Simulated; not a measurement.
Job for the program: R-SVWN5/def2-TZVPPD on C2H4 (SMILES C=C) with ghost functions. Files ending in .json are basis or fitting sets from the Basis Set Exchange.

Input:
```yaml
crystal:
  periodic: [false, false, false]
  atoms:
    - {symbol: C, position_ang: [-0.64136500, -0.46970023, 0.31486281]}
    - {symbol: C, position_ang: [0.20909778, 0.54510305, 0.24642289]}
    - {symbol: H, position_ang: [-0.35363594, -1.42338994, 0.74033070]}
    - {symbol: H, position_ang: [-1.65579124, -0.38897974, -0.05692089]}
    - {symbol: H, position_ang: [-0.07439980, 1.49796306, -0.18426060]}
    - {symbol: H, position_ang: [1.22466678, 0.46001702, 0.61344556]}
basis:
  gaussian:
    orbitals: def2-TZVPPD.json
    ghost_atoms:
      - {symbol: C, position_ang: [-0.13199153, 0.18892862, 3.48338115]}
      - {symbol: O, position_ang: [0.76032497, -0.52531378, 3.84807152]}
      - {symbol: H, position_ang: [0.02507181, 1.26036483, 3.25606427]}
      - {symbol: H, position_ang: [-1.16766871, -0.17898070, 3.35553922]}
hamiltonian:
  xc: {name: SVWN5}
scf: {lower_state_search: off}
```

Program output:

```
WARN dft: RAYON_NUM_THREADS=2 ignored (pool sized by the plan → 2); use --threads N
Functional definition: SVWN5
these checks for a lower state are left out or cut short: stability, starts, cluster_reference, orbital_swaps, neighbouring_geometries, increment
integrals: 0.13 GiB planned
1026 factors; their error is unknown
mean field: 1.16 GiB planned
mean field evaluation 1: about -2109.9125 eV, gradient 6.0e1 eV
mean field evaluation 2: about -2096.9788 eV, gradient 8.9e1 eV
mean field evaluation 4: about -2118.5958 eV, gradient 9.6e-1 eV
mean field evaluation 8: about -2118.5776 eV, gradient 4.9e-1 eV
mean field evaluation 16: about -2118.5779 eV, gradient 2.4e-6 eV
mean field -2118.57786439 eV, -77.8563004926 hartree, gradient 2.4e-6 eV, S^2 0.000000; 0 other end points of the search recorded, 0 dependent functions left out
reference -2118.57790471 eV, -77.8563019743 hartree; 8, 8 occupied and 245, 245 virtual orbitals, 1026 factors
Total energy: -2118.57790471 eV, -77.8563019743 hartree
Checks for a lower state left out: stability, starts, cluster_reference, orbital_swaps, neighbouring_geometries, increment
```

The calculation finished and met its thresholds.

Cost: roughly 1.9 core-seconds.
